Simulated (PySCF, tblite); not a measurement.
# C₄H₉NO: dynamics, then NMR shifts on frames, part 2 of 2

tblite 0.8.0 and PySCF 2.14.0. Atoms count from 0.

## Step 5: Nuclear shieldings: 625 fs, PBE0/pcSseg-1

The job: settings as JSON, then the geometry in Å.

```
{"job": {"kind": "nmr", "xc": "PBE0", "basis": "pcSseg-1", "pop": false}, "charge": 0, "multiplicity": 1}
C      1.109100     1.728500    -0.290000
O      0.217300     0.937400    -1.047400
C      0.254200    -0.412000    -0.659000
C     -0.685000    -0.495000     0.551900
C     -1.840500     0.532500     0.754400
N     -0.628700    -1.508300     1.319300
H      1.193600     1.385100     0.756300
H      0.701300     2.788700    -0.388300
H      2.179000     1.682700    -0.607100
H      1.237900    -0.776200    -0.339600
H     -0.095700    -0.977600    -1.503000
H     -2.292200     0.297500     1.776800
H     -1.528800     1.618600     0.605400
H     -2.699800     0.445000     0.028200
H     -1.326200    -1.413700     2.005800
```

Method: GIAO PBE0/pcSseg-1 NMR shielding, non-relativistic, gas phase.

Standard output:

```text
coarse grid: 12072 points
cycle   1  E = -287.2657270538  dE =  5.311e-01  |g| = 6.322e-01  |ddm| = 3.247e+00
cycle   2  E = -287.1594786092  dE =  1.062e-01  |g| = 9.787e-01  |ddm| = 1.358e+00
cycle   3  E = -287.3448151059  dE = -1.853e-01  |g| = 1.116e-01  |ddm| = 8.568e-01
cycle   4  E = -287.3471250923  dE = -2.310e-03  |g| = 5.822e-02  |ddm| = 1.256e-01
cycle   5  E = -287.3478252036  dE = -7.001e-04  |g| = 1.568e-02  |ddm| = 5.726e-02
cycle   6  E = -287.3478711646  dE = -4.596e-05  |g| = 3.810e-03  |ddm| = 1.521e-02
cycle   7  E = -287.3478740845  dE = -2.920e-06  |g| = 4.603e-04  |ddm| = 3.138e-03
final grid: 115384 points
cycle   8  E = -287.3930745988  dE = -2.367e-05  |g| = 1.052e-02  |ddm| = 2.361e-02
cycle   9  E = -287.3930567084  dE =  1.789e-05  |g| = 1.469e-02  |ddm| = 1.650e-02
cycle  10  E = -287.3930957200  dE = -3.901e-05  |g| = 1.412e-03  |ddm| = 1.029e-02
cycle  11  E = -287.3930961662  dE = -4.462e-07  |g| = 2.281e-04  |ddm| = 1.426e-03
cycle  12  E = -287.3930961712  dE = -4.997e-09  |g| = 1.709e-04  |ddm| = 2.842e-04
cycle  13  E = -287.3930961773  dE = -6.157e-09  |g| = 2.679e-05  |ddm| = 1.413e-04
cycle  14  E = -287.3930961775  dE = -1.504e-10  |g| = 4.623e-06  |ddm| = 2.708e-05
converged SCF energy = -287.3930961775

GIAO shielding tensors (ppm)
atom      isotropic    diamagn.    paramagn.     s11        s22        s33       span
  0 C      122.261     245.934    -123.673     92.393     94.101    180.288     87.895
  1 O      319.885     396.339     -76.454    287.528    318.536    353.591     66.062
  2 C      108.243     245.881    -137.638     84.306     92.729    147.694     63.388
  3 C       -9.452     253.653    -263.105   -123.687     -8.196    103.527    227.213
  4 C      143.526     248.191    -104.665    108.477    140.601    181.501     73.024
  5 N     -107.820     321.050    -428.871   -436.705    -83.349    196.593    633.298
  6 H       28.459      30.887      -2.428     24.645     27.637     33.095      8.449
  7 H       26.864      27.558      -0.695     22.811     24.484     33.296     10.485
  8 H       27.631      27.988      -0.357     24.041     25.462     33.392      9.351
  9 H       28.031      31.046      -3.016     24.968     27.329     31.795      6.827
 10 H       27.515      30.162      -2.647     23.896     26.097     32.553      8.657
 11 H       28.908      29.618      -0.710     26.181     27.913     32.629      6.448
 12 H       27.593      29.391      -1.798     23.260     28.882     30.637      7.377
 13 H       28.019      28.380      -0.361     25.181     26.408     32.468      7.287
 14 H       21.289      34.518     -13.229      9.882     25.369     28.616     18.733
```

It took 43 s on 1 thread of Intel Xeon at 2.50GHz, shared host; peak memory 0.73 GiB.

Key values: δ C3 196.4, C2 78.7, C0 64.7, C4 43.4, H14 10.43, H7 4.85 ppm.

## Step 6: NMR shieldings: 800 fs, PBE0/pcSseg-1

The job: settings as JSON, then the geometry in Å.

```
{"job": {"kind": "nmr", "xc": "PBE0", "basis": "pcSseg-1", "pop": false}, "charge": 0, "multiplicity": 1}
C      1.702300     0.595000     0.406300
O      0.615900     0.960500    -0.435700
C     -0.260600    -0.127700    -0.772400
C     -0.985200    -0.562300     0.442300
C     -1.794300     0.525500     1.098800
N     -0.842500    -1.714100     0.886700
H      1.257300    -0.131700     1.175000
H      2.043700     1.488800     0.833200
H      2.385900    -0.046800    -0.124100
H      0.325800    -0.885000    -1.279200
H     -0.982500     0.411900    -1.394400
H     -1.324400     1.313800     1.601100
H     -2.430100     0.908500     0.229500
H     -2.476600     0.077400     1.780500
H     -1.399300    -1.998000     1.736700
```

Method: GIAO PBE0/pcSseg-1 NMR shielding, non-relativistic, gas phase.

Standard output:

```text
coarse grid: 12072 points
cycle   1  E = -287.2650977694  dE =  6.968e-01  |g| = 6.245e-01  |ddm| = 3.272e+00
cycle   2  E = -287.1846300874  dE =  8.047e-02  |g| = 9.165e-01  |ddm| = 1.362e+00
cycle   3  E = -287.3428285047  dE = -1.582e-01  |g| = 1.008e-01  |ddm| = 8.378e-01
cycle   4  E = -287.3447792565  dE = -1.951e-03  |g| = 3.827e-02  |ddm| = 1.001e-01
cycle   5  E = -287.3450951501  dE = -3.159e-04  |g| = 1.409e-02  |ddm| = 4.173e-02
cycle   6  E = -287.3451306818  dE = -3.553e-05  |g| = 5.163e-03  |ddm| = 1.446e-02
cycle   7  E = -287.3451359009  dE = -5.219e-06  |g| = 3.819e-04  |ddm| = 4.275e-03
final grid: 115384 points
cycle   8  E = -287.3898203074  dE = -2.612e-05  |g| = 1.197e-02  |ddm| = 2.577e-02
cycle   9  E = -287.3897922182  dE =  2.809e-05  |g| = 1.745e-02  |ddm| = 1.984e-02
cycle  10  E = -287.3898478511  dE = -5.563e-05  |g| = 1.761e-03  |ddm| = 1.234e-02
cycle  11  E = -287.3898485338  dE = -6.827e-07  |g| = 2.234e-04  |ddm| = 1.673e-03
cycle  12  E = -287.3898485376  dE = -3.723e-09  |g| = 1.834e-04  |ddm| = 3.011e-04
cycle  13  E = -287.3898485446  dE = -7.029e-09  |g| = 2.586e-05  |ddm| = 1.500e-04
cycle  14  E = -287.3898485447  dE = -1.370e-10  |g| = 4.987e-06  |ddm| = 3.160e-05
converged SCF energy = -287.3898485447

GIAO shielding tensors (ppm)
atom      isotropic    diamagn.    paramagn.     s11        s22        s33       span
  0 C      130.440     249.770    -119.329     98.823    109.018    183.480     84.657
  1 O      310.916     396.795     -85.879    267.551    313.148    352.048     84.497
  2 C      106.036     245.253    -139.217     87.070    101.741    129.298     42.229
  3 C       12.606     255.172    -242.565    -93.871      4.132    127.558    221.430
  4 C      156.413     247.710     -91.297    127.314    151.326    190.599     63.285
  5 N     -106.350     321.528    -427.878   -426.989    -79.470    187.409    614.398
  6 H       27.331      30.750      -3.419     22.986     27.842     31.166      8.180
  7 H       28.709      31.132      -2.424     24.750     26.369     35.007     10.257
  8 H       28.761      30.594      -1.833     24.826     26.530     34.927     10.101
  9 H       28.117      31.095      -2.978     24.207     27.529     32.615      8.408
 10 H       27.042      30.880      -3.838     24.321     25.346     31.458      7.137
 11 H       29.838      31.091      -1.253     25.962     29.666     33.887      7.925
 12 H       28.738      27.966       0.772     24.884     28.100     33.229      8.345
 13 H       31.121      30.535       0.587     28.011     29.644     35.709      7.699
 14 H       20.185      30.719     -10.534     12.210     23.990     24.354     12.144
```

Run time: 46 s. Hardware: 1 thread of Intel Xeon at 2.50GHz, shared host; peak memory 0.73 GiB.

This run: δ C3 174.3, C2 80.9, C0 56.5, C4 30.5, H14 11.53, H10 4.68 ppm.

## Step 7: Nuclear shieldings: 1000 fs, PBE0/pcSseg-1

The job: settings as JSON, then the geometry in Å.

```
{"job": {"kind": "nmr", "xc": "PBE0", "basis": "pcSseg-1", "pop": false}, "charge": 0, "multiplicity": 1}
C      2.168900     0.414200     0.766700
O      1.335500     0.713800    -0.444100
C      0.333100    -0.231700    -0.673300
C     -0.806300    -0.371100     0.324200
C     -1.206600     0.904900     1.047000
N     -1.243800    -1.575800     0.619100
H      1.592900    -0.243100     1.386700
H      2.295800     1.325300     1.439500
H      3.120200    -0.033900     0.432700
H      0.732500    -1.316100    -0.817100
H     -0.143100     0.021500    -1.660200
H     -0.287800     1.412400     1.014100
H     -1.856100     1.431600     0.284800
H     -1.767600     0.733700     1.955600
H     -1.940500    -1.491300     1.299300
```

Level: GIAO PBE0/pcSseg-1 NMR shielding, non-relativistic, gas phase.

Standard output:

```text
coarse grid: 12072 points
cycle   1  E = -287.2554196383  dE =  4.650e-01  |g| = 6.356e-01  |ddm| = 3.229e+00
cycle   2  E = -287.1259736433  dE =  1.294e-01  |g| = 1.034e+00  |ddm| = 1.406e+00
cycle   3  E = -287.3351801506  dE = -2.092e-01  |g| = 1.358e-01  |ddm| = 9.047e-01
cycle   4  E = -287.3388340465  dE = -3.654e-03  |g| = 6.296e-02  |ddm| = 1.397e-01
cycle   5  E = -287.3396274039  dE = -7.934e-04  |g| = 1.936e-02  |ddm| = 6.182e-02
cycle   6  E = -287.3396996974  dE = -7.229e-05  |g| = 3.976e-03  |ddm| = 1.788e-02
cycle   7  E = -287.3397029304  dE = -3.233e-06  |g| = 5.167e-04  |ddm| = 3.292e-03
final grid: 115384 points
cycle   8  E = -287.3847252972  dE = -2.609e-05  |g| = 1.085e-02  |ddm| = 2.551e-02
cycle   9  E = -287.3847009929  dE =  2.430e-05  |g| = 1.602e-02  |ddm| = 1.790e-02
cycle  10  E = -287.3847482153  dE = -4.722e-05  |g| = 1.608e-03  |ddm| = 1.121e-02
cycle  11  E = -287.3847487838  dE = -5.685e-07  |g| = 2.424e-04  |ddm| = 1.507e-03
cycle  12  E = -287.3847487884  dE = -4.578e-09  |g| = 1.967e-04  |ddm| = 3.268e-04
cycle  13  E = -287.3847487967  dE = -8.280e-09  |g| = 3.116e-05  |ddm| = 1.604e-04
cycle  14  E = -287.3847487969  dE = -2.124e-10  |g| = 5.086e-06  |ddm| = 3.047e-05
converged SCF energy = -287.3847487969

GIAO shielding tensors (ppm)
atom      isotropic    diamagn.    paramagn.     s11        s22        s33       span
  0 C      119.723     248.120    -128.397     78.597     97.026    183.545    104.948
  1 O      299.782     393.572     -93.790    283.249    302.816    313.280     30.031
  2 C      103.281     244.442    -141.161     78.311     94.321    137.211     58.901
  3 C      -19.517     257.678    -277.195   -145.394    -34.269    121.113    266.507
  4 C      160.230     253.594     -93.364    139.100    156.909    184.681     45.581
  5 N     -105.429     320.891    -426.320   -438.860    -83.072    205.646    644.507
  6 H       28.907      31.956      -3.049     25.679     27.704     33.338      7.659
  7 H       27.022      27.528      -0.506     23.935     24.748     32.383      8.448
  8 H       27.307      27.955      -0.648     23.677     24.902     33.343      9.666
  9 H       26.072      29.573      -3.501     22.003     25.691     30.521      8.518
 10 H       26.500      29.184      -2.683     23.174     25.328     30.999      7.825
 11 H       29.297      33.243      -3.946     24.283     29.654     33.955      9.672
 12 H       28.914      29.231      -0.317     25.712     27.096     33.933      8.221
 13 H       29.863      31.106      -1.242     27.000     28.222     34.367      7.368
 14 H       21.257      34.608     -13.351      9.341     25.714     28.715     19.374
```

Wall time 37 s (1 thread of Intel Xeon at 2.50GHz, shared host); peak memory 0.73 GiB.

In short: δ C3 206.4, C2 83.6, C0 67.2, C4 26.7, H14 10.46, H9 5.65 ppm.

## Step 8: Run by run: NMR shifts

Shifts (ppm) of some atoms, chosen among heavy atoms and hydrogens apart, with basis size and wall time:

```
  frame     C3    C2    C0    C4    H9   H13    O1  functions  time
 250 fs  188.8  84.9  63.3  18.8  3.20  1.07  31.7        147  38 s
 425 fs  191.9  87.1  55.4  29.8  4.16  2.07  12.7        147  36 s
 625 fs  196.4  78.7  64.7  43.4  3.69  3.70  16.2        147  43 s
 800 fs  174.3  80.9  56.5  30.5  3.60  0.60  25.2        147  46 s
1000 fs  206.4  83.6  67.2  26.7  5.65  1.85  36.3        147  37 s
```

## Step 9: Outcome

What follows sums up all 2 parts.

| quantity | value |
| --- | --- |
| thermostat | 400 K |
| mean temperature, second half | 422 K |
| mean potential energy above the minimum | 0.73 eV |
| ¹³C shifts against TMS (PBE0/pcSseg-1, 250 fs) | 188.8, 84.9, 63.3, 18.8 ppm |
| ¹H shifts against TMS (PBE0/pcSseg-1, 250 fs) | 11.15, 5.41, 5.07, 3.20, 3.16, 2.21, 2.11, 1.93, 1.07 ppm |
| ¹⁷O shifts against H2O (PBE0/pcSseg-1, 250 fs) | 31.7 ppm |
| ¹⁵N shifts against NH3 (PBE0/pcSseg-1, 250 fs) | 379.8 ppm |
| range of the shift of C3 | 174.3 to 206.4 ppm |

**Reading.** In the second half the potential energy averages 0.73 eV above the minimum; equipartition over 39 harmonic modes at 400 K would give 0.67 eV. With 15 atoms the temperature swings widely (185 to 564 K). Shifts at one fixed geometry are not the observed spectrum, which averages over the motion. In the first frame run (250 fs): The largest span, 656 ppm, is at N5, where the paramagnetic term is -436 ppm. Across the 5 runs the shift of C3 moves most, between 174.3 (800 fs) and 206.4 ppm (1000 fs).
